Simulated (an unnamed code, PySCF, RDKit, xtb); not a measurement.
# Which structure has the formula MgNO?

Task: start from the formula MgNO (odd number of electrons), draw up candidate structures, narrow them down in stages, and characterise the one that lies lowest at 298.15 K.

Plan: many cheap relaxations first (GFN2-xTB), then density-functional screening, relaxation at B3LYP-D4/def2-TZVP, vibrations and a final energy. The numbers are computed, not measured.

4 further runs of the same task are left out: 4 set aside as unsound or not needed.

### Step 1. Candidates

All bonding patterns within simple valence rules are listed by program: one Lewis structure each, at most two rings and one unusual centre or charged pair. O–O, O–halogen and N–halogen bonds and N–N–N chains are not drawn. That gives 3 candidates.

| label | SMILES | spin |
| --- | --- | --- |
| c312 | [N-]=[O+][Mg] | doublet |
| c699 | O=[N][Mg] | doublet |
| c704 | [N]1[O][Mg]1 | doublet |

Candidates are built by distance geometry, with a force field where one applies, in up to four conformers (letters a to d). 2 starts with atoms placed at random are added, to find patterns that the rules miss.

### Step 2. First filter: tight binding

All 8 starts are relaxed the same way. One of them, c704a (enumerated, embedded by distance geometry and UFF), in full:

Contents of start.xyz:

```xyz
3
c704a
Mg    -1.282443    -0.944224    -3.297306
N     -1.270598     1.137136    -3.230694
O     -0.028622     0.607424    -3.435093
```

Started as:

```
xtb start.xyz --gfn 2 --opt --uhf 1
```

What it wrote (excerpt; [...] marks lines left out):

```text
* xtb version 6.7.1
[...]
          :  # basis functions                  18          :
[...]
          :  # electrons                        13          :
[...]
          :  Hamiltonian                  GFN2-xTB          :
[...]
          :  net charge                          0          :
          :  unpaired electrons                  1          :
[...]
   *** convergence criteria satisfied after 43 iterations ***
[...]
   *** GEOMETRY OPTIMIZATION CONVERGED AFTER 12 ITERATIONS ***
[...]
   *** convergence criteria satisfied after 3 iterations ***
[...]
         ::                     SUMMARY                     ::
         :::::::::::::::::::::::::::::::::::::::::::::::::::::
         :: total energy              -7.404242932391 Eh    ::
         :: gradient norm              0.000426200904 Eh/a0 ::
         :: HOMO-LUMO gap              0.530170805912 eV    ::
         ::.................................................::
         :: SCC energy                -7.423102949474 Eh    ::
         :: -> isotropic ES            0.032136580856 Eh    ::
         :: -> anisotropic ES          0.003113451613 Eh    ::
         :: -> anisotropic XC          0.000625017775 Eh    ::
         :: -> dispersion             -0.001202791583 Eh    ::
         :: repulsion energy           0.018860017083 Eh    ::
         :: add. restraining           0.000000000000 Eh    ::
         :: total charge              -0.000000000000 e     ::
         :::::::::::::::::::::::::::::::::::::::::::::::::::::
[...]
         7        1.0000           -0.3053085              -8.3079 (HOMO)
         8        0.0000           -0.2858251              -7.7777 (LUMO)
[...]
     #   Z          covCN         q      C6AA      α(0)
     1  12          0.891     0.336   343.885    56.238
     2   7          1.668    -0.087    23.504     7.158
     3   8          1.069    -0.249    18.795     5.817
[...]
     #   Z sym  total        # sym  WBO       # sym  WBO       # sym  WBO
 ---------------------------------------------------------------------------
     1  12      1.565 --     2      1.135     3      0.429
     2   7      2.920 --     3      1.785     1      1.135
     3   8      2.214 --     2      1.785     1      0.429
 ---------------------------------------------------------------------------
[...]
molecular dipole:
                 x           y           z       tot (Debye)
 q only:       -0.862      -1.306       0.087
   full:       -0.701      -1.655       0.051       4.570
molecular quadrupole (traceless):
[...]
          | TOTAL ENERGY               -7.404242932391 Eh   |
          | GRADIENT NORM               0.000426200904 Eh/α |
          | HOMO-LUMO GAP               0.530170805912 eV   |
           -------------------------------------------------
[...]
```

### Step 3. The minima found

7 of the 8 relaxations converged; 5 ended on a minimum already found. 2 distinct structures remain:

| label | start | SMILES after | spin | energy (kcal/mol) | note |
| --- | --- | --- | --- | --- | --- |
| c704a | drawn and random | O=[N][Mg] | doublet | 0.0 | bonds changed |
| c312b | drawn | [N-]=[O+][Mg] | doublet | 6.4 |  |

GFN2-xTB has no spin polarisation, so it can't rank spin states and is rough for open shells.

### Step 4. Single points on the low minima

A choice of the minima (the low ones first, few conformers of a pattern, up to a cap) and the lowest that fell apart get a single point at r2SCAN-D4/def2-SVP on the tight-binding geometry, and one at HF/STO-3G for comparison. The first, c704a:

Contents of input.yaml:

```yaml
crystal:
  periodic: [false, false, false]
  atoms:
    - {symbol: Mg, position_ang: [-1.573390, -1.071827, -3.257694]}
    - {symbol: N, position_ang: [-1.103210, 0.831073, -3.265954]}
    - {symbol: O, position_ang: [0.094936, 1.041090, -3.439445]}
basis:
  gaussian:
    orbitals: def2-SVP
hamiltonian:
  xc: {name: r2SCAN}
  dispersion: d4
scf:
  lower_state_search: "off"
magnetization:
  spin_polarized: true
  initial_magnetization: 1
```

Started as:

```
dft run input.yaml --threads 2 --pin off --max-ram 4350MiB --events-out events.jsonl --progress --plain --runs-dir runs
```

What it wrote (excerpt; [...] marks lines left out):

```text
Warning: RAYON_NUM_THREADS=2 ignored (pool sized by the plan → 2); use --threads N
Functional definition: r2SCAN
  name "r2SCAN"
[...]
494 factors; their error is unknown
[...]
mean field -8971.59521529 eV, -329.7000429964 hartree, gradient 8.8e-6 eV, S^2 1.493776; 0 other end points of the search recorded, 0 dependent functions left out
reference -8971.59523519 eV, -329.7000437275 hartree; 14, 13 occupied and 32, 33 virtual orbitals, 494 factors
Total energy: -8971.60618282 eV, -329.7004460455 hartree
Checks for a lower state left out: stability, starts, cluster_reference, orbital_swaps, neighbouring_geometries, increment
```

It took 0.88 s on 2 threads of Arm Neoverse V2, shared host.

Relative energies in kcal/mol, each column from its lowest structure that stays in one piece:

| label | SMILES | spin | GFN2-xTB | HF/STO-3G | r2SCAN-D4/def2-SVP |
| --- | --- | --- | --- | --- | --- |
| c704a | O=[N][Mg] | doublet | 0.0 | 8.7 | 0.0 |
| c312b | [N-]=[O+][Mg] | doublet | 6.4 | 0.0 | 4.9 |

### Step 5. A second chance for lost patterns

Some ordinary bonding patterns rearranged or fell apart under GFN2-xTB. Their starts are relaxed at r2SCAN-D4/def2-SVP instead (label ending in r). The first, c704ar:

Contents of input.yaml:

```yaml
crystal:
  periodic: [false, false, false]
  atoms:
    - {symbol: Mg, position_ang: [-1.282443, -0.944224, -3.297306]}
    - {symbol: N, position_ang: [-1.270598, 1.137136, -3.230694]}
    - {symbol: O, position_ang: [-0.028622, 0.607424, -3.435093]}
basis:
  gaussian: {orbitals: def2-SVP}
magnetization: {spin_polarized: true, initial_magnetization: 1}
hamiltonian: {xc: {name: r2SCAN}, dispersion: d4}
relax: {f_tol: 0.01}
```

Started as:

```
dft run input.yaml --threads 2 --pin off --max-ram 4350MiB --events-out events.jsonl --progress --plain --runs-dir runs
```

What it wrote (excerpt; [...] marks lines left out):

```text
Warning: RAYON_NUM_THREADS=2 ignored (pool sized by the plan → 2); use --threads N
[...]
[... 2 set-up lines as earlier in the session ...]
[...]
494 factors; their error is unknown
[...]
mean field -8971.28678823 eV, -329.6887085109 hartree, gradient 2.3e-5 eV, S^2 1.732590; 10 other end points of the search recorded, 0 dependent functions left out
[...]
reference -8971.28681202 eV, -329.6887093853 hartree; 14, 13 occupied and 32, 33 virtual orbitals, 494 factors
relax step   1: F+E_penalty+E_count = -8971.29462075 eV  Δ(F+E_penalty+E_count) = +0.000e0 eV  max|allowed force component| = 3.124e0 eV/Å  Δτ_max = 0.0000 Å  (250 SCF iters, accepted)
[...]
relax step   5: F+E_penalty+E_count = -8971.47676203 eV  Δ(F+E_penalty+E_count) = -1.676e-3 eV  max|allowed force component| = 3.756e-2 eV/Å  Δτ_max = 0.0140 Å  (82 SCF iters, accepted)
[...]
relax step   6: F+E_penalty+E_count = -8971.47724648 eV  Δ(F+E_penalty+E_count) = -4.844e-4 eV  max|allowed force component| = 6.426e-3 eV/Å  Δτ_max = 0.0127 Å  (82 SCF iters, accepted)
494 factors; their error is unknown
[...]
mean field -8971.46939280 eV, -329.6954191050 hartree, gradient 1.8e-5 eV, S^2 1.728266; 13 other end points of the search recorded, 0 dependent functions left out
[...]
reference -8971.46941562 eV, -329.6954199436 hartree; 14, 13 occupied and 32, 33 virtual orbitals, 494 factors
Total energy: -8971.47726930 eV, -329.6957085610 hartree
Atom 0 at    -1.307159    -0.978176    -3.294700 Å, force    -0.000477     0.001299     0.000114 eV/Å
Atom 1 at    -1.223750     1.117466    -3.238394 Å, force     0.006426    -0.004558    -0.001117 eV/Å
Atom 2 at    -0.050754     0.661046    -3.429999 Å, force    -0.005950     0.003259     0.001003 eV/Å
Dipole moment:    -0.151300    -0.642142     0.001678 e Å
```

Run time: 30 s. Hardware: 2 threads of Arm Neoverse V2, shared host.

Energies at r2SCAN-D4/def2-SVP after that relaxation, from the lowest structure of the screen (which was not relaxed at this level):

| label | SMILES | spin | energy (kcal/mol) |
| --- | --- | --- | --- |
| c704ar | [N]1[O][Mg]1 | doublet | 3.0 |

### Step 6. Third filter: density-functional geometries

3 candidates are relaxed at B3LYP-D4/def2-TZVP (chosen among the lowest in one piece). The first, c704a:

Contents of input.yaml:

```yaml
crystal:
  periodic: [false, false, false]
  atoms:
    - symbol: Mg
      position_ang: [-1.573390, -1.071827, -3.257694]
    - symbol: "N"
      position_ang: [-1.103210, 0.831073, -3.265954]
    - symbol: O
      position_ang: [0.094936, 1.041090, -3.439445]
basis:
  gaussian: {orbitals: def2-TZVP}
magnetization: {spin_polarized: true, initial_magnetization: 1}
hamiltonian: {xc: {name: B3LYP}, dispersion: d4}
relax: {f_tol: 0.003}
```

Started as:

```
dft run input.yaml --threads 2 --pin off --max-ram 4350MiB --events-out events.jsonl --progress --plain --runs-dir runs
```

What it wrote (excerpt; [...] marks lines left out):

```text
Warning: RAYON_NUM_THREADS=2 ignored (pool sized by the plan → 2); use --threads N
[...]
Functional definition: B3LYP
  name "B3LYP"
[...]
594 factors; their error is unknown
[...]
mean field -8980.78148449 eV, -330.0376321625 hartree, gradient 1.3e-5 eV, S^2 1.444158; 7 other end points of the search recorded, 0 dependent functions left out
[...]
reference -8980.78168534 eV, -330.0376395437 hartree; 14, 13 occupied and 80, 81 virtual orbitals, 594 factors
relax step   1: F+E_penalty+E_count = -8980.86906421 eV  Δ(F+E_penalty+E_count) = +0.000e0 eV  max|allowed force component| = 1.061e0 eV/Å  Δτ_max = 0.0000 Å  (217 SCF iters, accepted)
[...]
relax step   3: F+E_penalty+E_count = -8980.48819109 eV  Δ(F+E_penalty+E_count) = +4.471e-1 eV  max|allowed force component| = 1.031e1 eV/Å  Δτ_max = 0.1465 Å  (92 SCF iters, rejected (line search))
[...]
relax step   8: F+E_penalty+E_count = -8981.02168663 eV  Δ(F+E_penalty+E_count) = -2.635e-4 eV  max|allowed force component| = 3.978e-3 eV/Å  Δτ_max = 0.0047 Å  (95 SCF iters, accepted)
[...]
relax step   9: F+E_penalty+E_count = -8981.02168753 eV  Δ(F+E_penalty+E_count) = -9.011e-7 eV  max|allowed force component| = 1.055e-4 eV/Å  Δτ_max = 0.0004 Å  (71 SCF iters, accepted)
594 factors; their error is unknown
[...]
mean field -8980.93602469 eV, -330.0433114104 hartree, gradient 2.1e-5 eV, S^2 1.241932; 10 other end points of the search recorded, 0 dependent functions left out
[...]
reference -8980.93622699 eV, -330.0433188447 hartree; 14, 13 occupied and 80, 81 virtual orbitals, 594 factors
Total energy: -8981.02188983 eV, -330.0464668959 hartree
Atom 0 at    -1.705994    -1.202892    -3.242036 Å, force     0.000061     0.000106    -0.000006 eV/Å
Atom 1 at    -0.993235     0.795100    -3.283694 Å, force    -0.000009    -0.000045    -0.000000 eV/Å
Atom 2 at     0.117565     1.208127    -3.437363 Å, force    -0.000052    -0.000061     0.000006 eV/Å
Dipole moment:    -0.298579    -0.422671     0.031065 e Å
```

Wall time 33 s (2 threads of Arm Neoverse V2, shared host).

Energy change by step (eV): 0.0000, -0.0662, 0.3809, -0.1333, -0.1497, -0.1513, -0.1524, -0.1526, -0.1526.

After the run. Bond lengths: Mg1–N2 2.122 Å, N2–O3 1.195 Å. Angles: Mg1–N2–O3 129.8°.

### Step 7. After refinement

| label | spin | r2SCAN-D4/def2-SVP (kcal/mol) | B3LYP-D4/def2-TZVP, relaxed (kcal/mol) | time |
| --- | --- | --- | --- | --- |
| c704a | doublet | 0.0 | 0.0 | 33 s |
| c704ar | doublet | 3.0 | 8.1 | 28 s |
| c312b | doublet | 4.9 | 8.8 | 37 s |

c704a: Bond lengths: Mg1–N2 2.122 Å, N2–O3 1.195 Å. Angles: Mg1–N2–O3 129.8°.

c704ar: Bond lengths: Mg1–N2 2.065 Å, Mg1–O3 2.063 Å, N2–O3 1.271 Å. Angles: Mg1–N2–O3 72.0°, N2–Mg1–O3 35.8°, Mg1–O3–N2 72.2°.

c312b: Bond lengths: Mg1–O3 2.016 Å, N2–O3 1.234 Å. Angles: Mg1–O3–N2 135.8°.

### Step 8. Harmonic analysis of the finalists

The lowest few in one piece go on as finalists. Harmonic vibrations at B3LYP-D4/def2-TZVP test each finalist and give the zero-point energy and the thermal terms. The first, c704a:

Contents of input.yaml:

```yaml
crystal:
  periodic: [false, false, false]
  atoms:
    - {symbol: Mg, position_ang: [-1.705994, -1.202892, -3.242036]}
    - {symbol: "N", position_ang: [-0.993235, 0.795100, -3.283694]}
    - {symbol: O, position_ang: [0.117565, 1.208127, -3.437363]}
basis:
  gaussian:
    orbitals: def2-TZVP
magnetization:
  spin_polarized: true
  initial_magnetization: 1
hamiltonian:
  xc: {name: B3LYP}
  dispersion: d4
scf:
  lower_state_search: "off"
phonons: {}
```

Started as:

```
dft run input.yaml --threads 2 --pin off --max-ram 4350MiB --events-out events.jsonl --progress --plain --runs-dir runs
```

What it wrote (excerpt; [...] marks lines left out):

```text
Warning: RAYON_NUM_THREADS=2 ignored (pool sized by the plan → 2); use --threads N
[... 2 set-up lines as earlier in the session ...]
[...]
594 factors; their error is unknown
[...]
mean field -8980.93602469 eV, -330.0433114104 hartree, gradient 1.3e-6 eV, S^2 1.241933; 0 other end points of the search recorded, 0 dependent functions left out
[...]
reference -8980.93622694 eV, -330.0433188427 hartree; 14, 13 occupied and 80, 81 virtual orbitals, 594 factors
[...]
594 factors; their error is unknown
mean field -8980.93600580 eV, -330.0433107160 hartree, gradient 2.5e-6 eV, S^2 1.242575; 0 other end points of the search recorded, 0 dependent functions left out
[...]
reference -8980.93620803 eV, -330.0433181480 hartree; 14, 13 occupied and 80, 81 virtual orbitals, 594 factors
[...]
594 factors; their error is unknown
[...]
reference -8980.93622136 eV, -330.0433186378 hartree; 14, 13 occupied and 80, 81 virtual orbitals, 594 factors
[...]
594 factors; their error is unknown
mean field -8980.93599789 eV, -330.0433104253 hartree, gradient 2.9e-6 eV, S^2 1.240496; 0 other end points of the search recorded, 0 dependent functions left out
[...]
reference -8980.93620011 eV, -330.0433178569 hartree; 14, 13 occupied and 80, 81 virtual orbitals, 594 factors
Total energy: -8981.02188977 eV, -330.0464668937 hartree
Atom 0 at    -1.705994    -1.202892    -3.242036 Å, force     0.000061     0.000110    -0.000006 eV/Å
Atom 1 at    -0.993235     0.795100    -3.283694 Å, force     0.000021    -0.000040    -0.000005 eV/Å
Atom 2 at     0.117565     1.208127    -3.437363 Å, force    -0.000082    -0.000070     0.000010 eV/Å
Dipole moment:    -0.298580    -0.422672     0.031065 e Å
Vibrations: 226.56 258.10 1559.51 cm⁻¹, zero-point energy 0.126723 eV
Checks for a lower state left out: stability, starts, cluster_reference, orbital_swaps, neighbouring_geometries, increment
```

It took 11 s on 2 threads of Arm Neoverse V2, shared host.

### Step 9. Thermal terms of the finalists

At 298.15 K and 1 atm, ideal gas, rigid rotor and harmonic oscillator:

| label | SMILES | spin | point group | lowest mode (cm⁻¹) | zero-point (kcal/mol) | G − E (kcal/mol) |
| --- | --- | --- | --- | --- | --- | --- |
| c704a | O=[N][Mg] | doublet | Cs | 227 | 2.9 | -13.4 |
| c704ar | [N]1[O][Mg]1 | doublet | Cs | 199 | 2.9 | -13.3 |
| c312b | [N-]=[O+][Mg] | doublet | Cs | 181 | 2.3 | -14.1 |

### Step 10. The final energy

Single points at CCSD(T)/def2-TZVPP on the refined geometries decide the order.

c704a, CCSD(T)/def2-TZVPP:

input.yaml: that of step 8 with these lines changed.

```diff
@@ -8,3 +8,3 @@
   gaussian:
-    orbitals: def2-TZVP
+    orbitals: def2-TZVPP
 magnetization:
@@ -12,7 +12,6 @@
   initial_magnetization: 1
-hamiltonian:
-  xc: {name: B3LYP}
-  dispersion: d4
+correlation:
+  method: ccsd_t
+  frozen_orbitals: {Mg: 1, O: 1, "N": 1}
 scf:
-  lower_state_search: "off"
-phonons: {}
+  omitted_lower_state_checks: [cluster_reference]
```

Started as:

```
dft run input.yaml --threads 2 --pin off --max-ram 4350MiB --events-out events.jsonl --progress --plain --runs-dir runs
```

What it wrote (excerpt; [...] marks lines left out):

```text
Warning: RAYON_NUM_THREADS=2 ignored (pool sized by the plan → 2); use --threads N
Functional definition: HF
  name "HF"
[...]
684 factors; integrals over basis functions are off by at most 8.6e-4 eV
[...]
mean field -8950.06538883 eV, -328.9088364671 hartree, gradient 4.8e-6 eV, S^2 1.738302; 11 other end points of the search recorded, 0 dependent functions left out
3 core orbitals not correlated: weight in the atoms' cores, before any rotation towards them, 1.000 or more for the frozen orbitals, at most 0.000 for the correlated occupied ones
reference -8950.06538883 eV, -328.9088364671 hartree; 11, 10 occupied and 80, 81 virtual orbitals, 684 factors
second order -15.51495912 eV of doubles, -0.00000000 eV of singles
cycle   1  -15.39672804 eV  change    1.2e-1 eV  update   1.0e-1
[...]
cycle  18  -15.95922939 eV  change   -9.3e-6 eV  update   9.3e-6
perturbative correction -0.59551968 eV, -0.0218849447 hartree
WARN: the results are in doubt because among natural orbitals full CI differs from the method by -0.084 eV
Total energy: -8966.62013790 eV, -329.5172122742 hartree
In doubt: among natural orbitals full CI differs from the method by -0.084 eV
Checks for a lower state left out: cluster_reference
```

Wall time 9.3 s (2 threads of Arm Neoverse V2, shared host); peak memory 0.52 GiB.

### Step 11. c704ar at CCSD(T)/def2-TZVPP

Contents of input.yaml:

```yaml
crystal:
  periodic: [false, false, false]
  atoms:
    - symbol: Mg
      position_ang: [-1.308788, -0.963294, -3.293966]
    - symbol: "N"
      position_ang: [-1.225429, 1.099697, -3.238725]
    - symbol: O
      position_ang: [-0.047445, 0.663932, -3.430402]
basis:
  gaussian:
    orbitals: def2-TZVPP
magnetization:
  spin_polarized: true
  initial_magnetization: 1
correlation:
  method: ccsd_t
  frozen_orbitals: {Mg: 1, O: 1, "N": 1}
scf:
  omitted_lower_state_checks: [cluster_reference]
```

Started as:

```
dft run input.yaml --threads 2 --pin off --max-ram 4350MiB --events-out events.jsonl --progress --plain --runs-dir runs
```

What it wrote (excerpt; [...] marks lines left out):

```text
Warning: RAYON_NUM_THREADS=2 ignored (pool sized by the plan → 2); use --threads N
[... 2 set-up lines as earlier in the session ...]
[...]
684 factors; integrals over basis functions are off by at most 7.3e-4 eV
[...]
mean field -8950.31579218 eV, -328.9180386207 hartree, gradient 9.0e-6 eV, S^2 1.782639; 11 other end points of the search recorded, 0 dependent functions left out
3 core orbitals not correlated: weight in the atoms' cores, before any rotation towards them, 1.000 or more for the frozen orbitals, at most 0.000 for the correlated occupied ones
reference -8950.31579218 eV, -328.9180386207 hartree; 11, 10 occupied and 80, 81 virtual orbitals, 684 factors
second order -15.34970078 eV of doubles, -0.00000000 eV of singles
cycle   1  -15.25298228 eV  change    9.7e-2 eV  update   9.8e-2
[...]
cycle  15  -15.75897975 eV  change    2.2e-5 eV  update   1.8e-5
perturbative correction -0.53322758 eV, -0.0195957520 hartree
Total energy: -8966.60799951 eV, -329.5167661966 hartree
Checks for a lower state left out: cluster_reference
```

Wall time 8.4 s (2 threads of Arm Neoverse V2, shared host); peak memory 0.52 GiB.

The reference is strongly spin-contaminated for c704a (⟨S²⟩ 1.74), c704ar (⟨S²⟩ 1.78), c312b (⟨S²⟩ 1.77), so the correlated energies there are unreliable.

### Step 12. The ranking

Energies in kcal/mol from c704a; G adds the thermal terms to the CCSD(T)/def2-TZVPP energy. The columns left of the relaxed level are at the tight-binding geometries, except for labels with r, relaxed at the screening level.

| label | SMILES | spin | r2SCAN-D4/def2-SVP | B3LYP-D4/def2-TZVP | HF/def2-TZVPP | MP2/def2-TZVPP | CCSD(T)/def2-TZVPP | G | share at equilibrium | T1 |
| --- | --- | --- | --- | --- | --- | --- | --- | --- | --- | --- |
| c704a | O=[N][Mg] | doublet | 0.0 | 0.0 | 0.0 | 0.0 | 0.0 | 0.0 | 65.3 % | 0.045 |
| c704ar | [N]1[O][Mg]1 | doublet | 3.0 | 8.1 | -5.8 | -2.0 | 0.3 | 0.4 | 34.7 % | 0.022 |
| c312b | [N-]=[O+][Mg] | doublet | 4.9 | 8.8 | -5.1 | 8.0 | 8.8 | 8.1 | < 0.1 % | 0.034 |

Lowest found: c704a, `O=[N][Mg]`, a doublet of point group Cs. Bond lengths: Mg1–N2 2.122 Å, N2–O3 1.195 Å. Angles: Mg1–N2–O3 129.8°.

```xyz
3

Mg   -1.7060   -1.2029   -3.2420
N    -0.9932    0.7951   -3.2837
O     0.1176    1.2081   -3.4374
```

[end of part 1 of 2]
